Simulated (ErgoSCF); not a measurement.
**[HF2]− (SMILES F[H-]F) at 6 levels**

Aim: a comparison of 6 runs (HF/STO-3G, HF/def2-SVP, HF/aug-cc-pVDZ, B3LYP/6-31G*, PBE0/def2-SVP, CAM-B3LYP/def2-TZVP) of [HF2]−. 

The calculation is run with ErgoSCF 3.8.

## Step 1: The molecule

The species is [HF2]− (3 atoms), meant as a singlet with charge -1. SMILES: `F[H-]F`. The coordinates come from a PBE0-D4/def2-TZVPD relaxation.

A long bond or contact: F1–H2 1.143 Å.

## Step 2: The energy at HF/STO-3G (run 1)

input.ego

```
set_nthreads(1)
molecule_inline Angstrom
F       -0.973200       0.344400      -0.491000
H        0.000000       0.000000       0.000000
F        0.973200      -0.344400       0.491000
EOF
tmpdir = "."
spin_polarization = 0
scf.use_diagonalization = 1
scf.max_number_of_iterations = 120
scf.output_mulliken_pop = 1
basis = "STO-3G"
charge = -1
run "HF"
```

The basis set STO-3G is read from a file made from the Basis Set Exchange's data (not shown).

Launch:

```
$ ergo < input.ego
```

What it wrote:

```text
[...]
INSC SCF_general constructor, number of basis functions: 11
[...]
INSC Energy   1 =       -192.62058564236
[...]
INDE E_LUMO =          1.14903006999
[...]
INSC Energy   7 =       -196.35799577097  ( diff     -0.000000000030298 )
[...]
RESC CONVERGED after   7 iterations.
RESC FINAL ENERGY:       -196.35799577097
[...]
INSC SCF: dipole_moment_x [atomic units] =       0.00000000
INSC SCF: dipole_moment_y [atomic units] =      -0.00000000
INSC SCF: dipole_moment_z [atomic units] =       0.00000000
[...]
```

It took 0.42 s on 1 thread of Arm Neoverse V2, shared host; peak memory 0.26 GiB.

## Step 3: A single-point energy at HF/def2-SVP (run 2)

run.inp

```
set_nthreads("env")
molecule_inline Angstrom
F       -0.973200       0.344400      -0.491000
H        0.000000       0.000000       0.000000
F        0.973200      -0.344400       0.491000
EOF
scf.output_mulliken_pop = 1
basis = "def2-SVP"
charge = -1
scf.max_number_of_iterations = 120
tmpdir = "."
scf.use_diagonalization = 1
run "HF"
```

The basis set def2-SVP is read from a file made from the Basis Set Exchange's data (not shown).

Launch:

```
$ ergo < run.inp
```

What it wrote:

```text
[...]
INSC SCF_general constructor, number of basis functions: 33
[...]
INSC Energy   1 =        -94.45458185357
[...]
INDE E_LUMO =          0.58392126010
[...]
INSC Energy  11 =       -199.30110354199  ( diff     -0.000000000000568 )
[...]
RESC CONVERGED after  11 iterations.
RESC FINAL ENERGY:       -199.30110354199
[...]
INSC SCF: dipole_moment_x [atomic units] =      -0.00000000
INSC SCF: dipole_moment_y [atomic units] =       0.00000000
INSC SCF: dipole_moment_z [atomic units] =      -0.00000000
[...]
```

Run time: 1.2 s. Hardware: 1 thread of Arm Neoverse V2, shared host; peak memory 0.26 GiB.

## Step 4: The energy at HF/aug-cc-pVDZ (run 3)

geom.xyz

```xyz
3

F     -0.973200     0.344400    -0.491000
H      0.000000     0.000000     0.000000
F      0.973200    -0.344400     0.491000
```

run.inp

```
set_nthreads("env")
molecule "geom.xyz"
scf.max_number_of_iterations = 120
scf.output_mulliken_pop = 1
tmpdir = "."
basis = "aug-cc-pVDZ"
scf.use_diagonalization = 1
charge = -1
run "HF"
```

The basis set aug-cc-pVDZ is read from a file made from the Basis Set Exchange's data (not shown).

Launch:

```
$ ergo run.inp
```

What it wrote:

```text
[...]
INSC SCF_general constructor, number of basis functions: 55
[...]
INSC Energy   1 =        -71.24427148166
[...]
INDE E_LUMO =          0.21490267411
[...]
INSC Energy  15 =       -199.52609115470  ( diff     -0.000000000008498 )
[...]
RESC CONVERGED after  15 iterations.
RESC FINAL ENERGY:       -199.52609115470
[...]
INSC SCF: dipole_moment_x [atomic units] =       0.00000000
INSC SCF: dipole_moment_y [atomic units] =      -0.00000000
INSC SCF: dipole_moment_z [atomic units] =      -0.00000000
[...]
```

It took 6.9 s on 1 thread of Arm Neoverse V2, shared host; peak memory 0.26 GiB.

Runs 4 to 5 aren't shown in full; the table further down has their settings and results.

## Step 5: A single-point energy at CAM-B3LYP/def2-TZVP (run 6)

run.inp

```
# Camb3lyp on F2H
set_nthreads("env")
molecule_inline
F  -1.83908146 0.65082168 -0.92785553
H  0.00000000 0.00000000 0.00000000
F  1.83908146 -0.65082168 0.92785553
EOF
charge = -1
basis = "def2-TZVP"
scf.output_mulliken_pop = 1
scf.use_diagonalization = 1
scf.max_number_of_iterations = 120
XC.radint = 1e-11
XC.sparse_mode = 0
XC.angint = 41
tmpdir = "."
spin_polarization = 0
run "Camb3lyp"
```

The basis set def2-TZVP is read from a file made from the Basis Set Exchange's data (not shown).

Launch:

```
$ ergo run.inp
```

What it wrote:

```text
[...]
INSC SCF_general constructor, number of basis functions: 68
[...]
INSC Energy   1 =        -49.80056712630
[...]
INDE E_LUMO =          0.38064947083
[...]
INSC Energy  11 =       -200.40546512166  ( diff     -0.000000000003496 )
[...]
RESC CONVERGED after  11 iterations.
RESC FINAL ENERGY:       -200.40546512166
[...]
INSC SCF: dipole_moment_x [atomic units] =       0.00000000
INSC SCF: dipole_moment_y [atomic units] =       0.00000000
INSC SCF: dipole_moment_z [atomic units] =      -0.00000000
[...]
```

It took 11 s on 1 thread of Arm Neoverse V2, shared host; peak memory 0.26 GiB.

## Step 6: All runs side by side

| run | level | integration grid | radint | angular grid order | energy (Eh) | wall time |
| --- | --- | --- | --- | --- | --- | --- |
| 1 | HF/STO-3G | – | – | – | -196.357996 | 0.42 s |
| 2 | HF/def2-SVP | – | – | – | -199.301104 | 1.2 s |
| 3 | HF/aug-cc-pVDZ | – | – | – | -199.526091 | 6.9 s |
| 4 | B3LYP/6-31G* (spherical functions) | Turbo | 1e-11 | 41 | -200.280311 | 1.6 s |
| 5 | PBE0/def2-SVP | Turbo | 1e-11 | 41 | -199.959384 | 1.8 s |
| 6 | CAM-B3LYP/def2-TZVP | Turbo | 1e-11 | 41 | -200.405465 | 11 s |

## Step 7: What came out

| quantity | value |
| --- | --- |
| run 6: total energy | -200.40547 Eh |

In words: Totals of different functionals can't be ranked against each other. In run 1 the basis is minimal, so dipoles, gaps and forces are rough. All runs together took 22 s, the longest 11 s.
